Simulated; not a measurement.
Reactions of C₂H₇NO, SMILES `CC(N)O`.

Gas-phase electronic energies from the program, PBE0-D4/def2-TZVP geometries. CBS: MP2 limit from def2 TZ/QZ plus the TZ coupled-cluster correction, frozen cores. This one scheme is used for every species, atoms too. DFT in def2-TZVPP. Open shells (•) are unrestricted, without spin–orbit coupling. Spin–orbit coupling would lower the free atoms: a little for C, O. One conformer a species, not always the lowest.

| reaction | r2SCAN-D4 (kcal/mol) | PBE-D4 (kcal/mol) | ωB97M-V (kcal/mol) | ωB97X-V (kcal/mol) |
| --- | --- | --- | --- | --- |
| `CC(N)O` → `CNCO` | 12.0 | 11.1 | 12.0 | 11.4 |
| `CC(N)O` → 2 C• + 7 H• + N• + O• | 983.5 | 1007.7 | 989.0 | 987.3 |
| `CC(N)O` + CH₃NH₂ → `CNC(C)O` + NH₃ | -2.2 | -2.0 | -2.1 | -1.9 |
| `CC(N)O` + CH₃SH → `CSC(C)N` + H₂O | -5.1 | -6.2 | -4.5 | -3.7 |
| `CC(N)O` + H₂ → `CCN` + H₂O | -13.9 | -14.4 | -14.7 | -14.3 |
| `CC(N)O` + CH₃OH → `COC(N)O` + CH₄ | -5.4 | -4.2 | -4.4 | -4.6 |
| `CC(N)O` → `COCN` | 13.3 | 12.7 | 13.7 | 12.9 |
| `CC(N)O` + `C#CO` → `C#COC(C)O` + NH₃ | -3.4 | -2.5 | -2.5 | -2.6 |
| `CC(N)O` + CH₃NH₂ → `CNC(N)O` + CH₄ | -3.9 | -3.3 | -3.3 | -3.4 |

Q: Give the CCSD(T)/CBS values in the same order. (Estimate.)

A: Computed: 12.2, 986.3, -2.5, -6.7, -16.3, -2.9, 14.5, -2.5, -2.5 kcal/mol.

Largest T1 diagnostic: 0.013, for `C#CO`.

Wall times of runs on species here (2 to 14 atoms): PBE0-D4/def2-TZVPP single point (17 runs), 0.05 to 4.3 s each; PBE0-D4/def2-TZVP vibrational analysis (12 runs), 0.15 s to 6.3 min each. They ran on 2 to 4 threads of various AMD EPYC, Arm Neoverse and Intel Xeon processors (where recorded). Some hosts were shared with other jobs. The program was a development build.
